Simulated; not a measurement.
Stretching the C1–H2 bond in CH (multiplicity 2 held). Energies count from the point at 1.124 Å.


R- and RO- levels are restricted; in cc, def2 and unpolarised 6-31G sets they are followed outwards from rest. Unrestricted levels (U-) break spin symmetry where that is lower. Full CI gives the lowest state of the spin. Curves can end on different states.

Cores are frozen in the correlated methods.

Run with an electronic-structure code (Gaussian orbitals).

```
level              energy at R = 4.494 Å (eV)
-----------------  --------------------------
RO-HF/cc-pVTZ                           8.266
U-PBE/cc-pVTZ                           3.659
U-r2SCAN/cc-pVTZ                        3.586
U-B3LYP/cc-pVTZ                         3.685
RO-MP2/cc-pVTZ                            [?]
U-MP2/cc-pVTZ                             [?]
U-CCSD/cc-pVTZ                          3.484
U-CCSD(T)/cc-pVTZ                       3.522
FCI/cc-pVTZ                             3.539
```

Problem. Complete the blanks.

Solution. 
- RO-MP2/cc-pVTZ, energy at R = 4.494 Å (eV): 4.910
- U-MP2/cc-pVTZ, energy at R = 4.494 Å (eV): 3.247

Doubts at one or more of the structures used: a restricted determinant that unrestricted orbitals would lower (RO-HF/cc-pVTZ, RO-MP2/cc-pVTZ); a spin-contaminated determinant (U-PBE/cc-pVTZ, U-r2SCAN/cc-pVTZ, U-B3LYP/cc-pVTZ, U-MP2/cc-pVTZ, U-CCSD/cc-pVTZ, U-CCSD(T)/cc-pVTZ); T1 above 0.05 (U-CCSD/cc-pVTZ, U-CCSD(T)/cc-pVTZ).

The program is a quantum-chemistry and plane-wave code.
